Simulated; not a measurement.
Pulling on the Si1–H2 bond in SiH4 (SMILES [SiH4]) (multiplicity 1 held, fragments rigid). Energies count from the point at 1.480 Å.
Geometry at that point (charge 0, multiplicity 1):
| atom | x (Å) | y (Å) | z (Å) |
|---|---|---|---|
| Si | 0.0000 | 0.0000 | 0.0000 |
| H | -0.1836 | -1.1463 | -0.9184 |
| H | -0.7386 | 1.1725 | -0.5205 |
| H | 1.4402 | 0.3279 | 0.0981 |
| H | -0.5179 | -0.3540 | 1.3408 |

Signs of static correlation in cc-pV(T+d)Z, with CASSCF(2,2), from runs.

```json
[
 {"R (Å)": "1.184", "T1 of restricted CCSD": "0.011", "⟨S²⟩ of UHF": "0.000", "largest double amplitude of restricted CCSD": "0.027", "weight of the CASSCF reference in MRCISD": "0.930", "CASSCF natural occupations": "1.99 0.01"},
 {"R (Å)": "1.332", "T1 of restricted CCSD": "0.011", "⟨S²⟩ of UHF": "0.000", "largest double amplitude of restricted CCSD": "0.027", "weight of the CASSCF reference in MRCISD": "0.930", "CASSCF natural occupations": "1.99 0.01"},
 {"R (Å)": "1.480", "T1 of restricted CCSD": "0.011", "⟨S²⟩ of UHF": "0.000", "largest double amplitude of restricted CCSD": "0.028", "weight of the CASSCF reference in MRCISD": "0.929", "CASSCF natural occupations": "1.98 0.02"},
 {"R (Å)": "1.628", "T1 of restricted CCSD": "0.011", "⟨S²⟩ of UHF": "0.000", "largest double amplitude of restricted CCSD": "0.046", "weight of the CASSCF reference in MRCISD": "0.929", "CASSCF natural occupations": "1.97 0.03"},
 {"R (Å)": "1.776", "T1 of restricted CCSD": "0.012", "⟨S²⟩ of UHF": "0.000", "largest double amplitude of restricted CCSD": "___", "weight of the CASSCF reference in MRCISD": "0.929", "CASSCF natural occupations": "1.96 0.04"},
 {"R (Å)": "1.998", "T1 of restricted CCSD": "0.014", "⟨S²⟩ of UHF": "0.000", "largest double amplitude of restricted CCSD": "___", "weight of the CASSCF reference in MRCISD": "0.929", "CASSCF natural occupations": "1.93 0.07"},
 {"R (Å)": "2.220", "T1 of restricted CCSD": "0.018", "⟨S²⟩ of UHF": "0.150", "largest double amplitude of restricted CCSD": "0.153", "weight of the CASSCF reference in MRCISD": "0.929", "CASSCF natural occupations": "1.89 0.11"},
 {"R (Å)": "2.590", "T1 of restricted CCSD": "0.030", "⟨S²⟩ of UHF": "0.679", "largest double amplitude of restricted CCSD": "0.257", "weight of the CASSCF reference in MRCISD": "0.929", "CASSCF natural occupations": "1.78 0.22"},
 {"R (Å)": "2.961", "T1 of restricted CCSD": "0.047", "⟨S²⟩ of UHF": "0.879", "largest double amplitude of restricted CCSD": "0.388", "weight of the CASSCF reference in MRCISD": "0.929", "CASSCF natural occupations": "1.62 0.38"},
 {"R (Å)": "3.405", "T1 of restricted CCSD": "0.072", "⟨S²⟩ of UHF": "0.965", "largest double amplitude of restricted CCSD": "0.563", "weight of the CASSCF reference in MRCISD": "0.930", "CASSCF natural occupations": "1.40 0.60"},
 {"R (Å)": "3.997", "T1 of restricted CCSD": "0.097", "⟨S²⟩ of UHF": "0.996", "largest double amplitude of restricted CCSD": "0.764", "weight of the CASSCF reference in MRCISD": "0.930", "CASSCF natural occupations": "1.20 0.80"},
 {"R (Å)": "4.737", "T1 of restricted CCSD": "0.111", "⟨S²⟩ of UHF": "1.003", "largest double amplitude of restricted CCSD": "0.910", "weight of the CASSCF reference in MRCISD": "0.930", "CASSCF natural occupations": "1.07 0.93"}
]
```

Problem. Some entries are withheld; supply them.

Solution. 
- 1.776, largest double amplitude of restricted CCSD: 0.065
- 1.998, largest double amplitude of restricted CCSD: 0.104

Doubts at one or more of the structures used: a restricted determinant that unrestricted orbitals would lower (R-CCSD(T)/cc-pV(T+d)Z); other coupled-cluster roots lie near (R-CCSD(T)/cc-pV(T+d)Z); T1 above 0.05 (R-CCSD(T)/cc-pV(T+d)Z, U-CCSD(T)/cc-pV(T+d)Z); a spin-contaminated determinant (U-CCSD(T)/cc-pV(T+d)Z).
